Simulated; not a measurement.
Bond length: LDA/6-31G* against CCSD(T) for 6 species with B–H bonds (Å; each level at its own relaxed geometries; where no basis is named, def2-TZVP; correlated levels with the program's default frozen cores; DFT functionals carry a dispersion term only where D3 is named; B3LYP without a tag has the VWN-RPA local term).

```json
[
 {"species": "BH, singlet", "quantity": "mean B–H bond", "LDA/6-31G*": "1.271"},
 {"species": "[BH3N]+, singlet", "quantity": "mean B–H bond", "LDA/6-31G*": "1.190"},
 {"species": "[BClH]+, singlet", "quantity": "mean B–H bond", "LDA/6-31G*": "1.193"},
 {"species": "aminoborane, singlet", "quantity": "mean B–H bond", "LDA/6-31G*": "1.209"},
 {"species": "BH3, singlet", "quantity": "mean B–H bond", "LDA/6-31G*": "1.206"},
 {"species": "[BH2]+, singlet", "quantity": "mean B–H bond", "LDA/6-31G*": "1.197"}
]
```

Q: Predict the sign and size of the difference between LDA/6-31G* and CCSD(T) for these rows.

A: Over these rows LDA/6-31G* lies above CCSD(T) in 6 and below it in 0. Mean signed difference +0.019 Å (median +0.017), mean absolute 0.019 Å. Range: +0.012 (aminoborane, singlet) to +0.036 (BH, singlet); nearest: aminoborane, singlet. Mean absolute difference of the other levels: B3LYP/6-31G* 0.002. Closest to frozen-core CCSD(T)/def2-TZVP on these rows: B3LYP/6-31G* (levels within 20 % of the best count alike).

```json
[
 {"species": "aminoborane, singlet", "quantity": "mean B–H bond", "LDA/6-31G*": "1.209", "B3LYP/6-31G*": "1.197", "CCSD(T)": "1.196", "LDA/6-31G* − CCSD(T)": "+0.012"},
 {"species": "BH3, singlet", "quantity": "mean B–H bond", "LDA/6-31G*": "1.206", "B3LYP/6-31G*": "1.194", "CCSD(T)": "1.193", "LDA/6-31G* − CCSD(T)": "+0.013"},
 {"species": "[BH3N]+, singlet", "quantity": "mean B–H bond", "LDA/6-31G*": "1.190", "B3LYP/6-31G*": "1.173", "CCSD(T)": "1.174", "LDA/6-31G* − CCSD(T)": "+0.016"},
 {"species": "[BClH]+, singlet", "quantity": "mean B–H bond", "LDA/6-31G*": "1.193", "B3LYP/6-31G*": "1.176", "CCSD(T)": "1.175", "LDA/6-31G* − CCSD(T)": "+0.018"},
 {"species": "[BH2]+, singlet", "quantity": "mean B–H bond", "LDA/6-31G*": "1.197", "B3LYP/6-31G*": "1.178", "CCSD(T)": "1.177", "LDA/6-31G* − CCSD(T)": "+0.020"},
 {"species": "BH, singlet", "quantity": "mean B–H bond", "LDA/6-31G*": "1.271", "B3LYP/6-31G*": "1.242", "CCSD(T)": "1.236", "LDA/6-31G* − CCSD(T)": "+0.036"}
]
```

CCSD(T) is a level with limits of its own, so these are differences from it and not errors. How the rows were picked: each rests on the lowest structure that CCSD(T) found for a species, here main-group singlets alone whose bonds of this kind lie within 0.06 Å of each other, and only if it has the bonds drawn (isomer and cluster sets apart). 6 such values of this class stand on points that pass the checks (modes over 15 cm⁻¹, clear bonding, no singlet with degenerate open orbitals and, where defined, T1 under 0.022 for singlets or 0.03 for open shells and <S²> within 0.1 of the pure value); d metals and atoms beyond krypton are not taken. For 6 of them LDA/6-31G* reaches like points (same bonds, angles within 12°, torsions within 30°, angle sums at three-coordinate atoms within 8°) that pass too. All of them are shown. Differences are taken before rounding.

BH, singlet: The log notes that the restricted HF determinant, a minimum among restricted ones, is lowered by spin polarisation, as is common in HF with low-lying triplets, stretched bonds or diradicals.
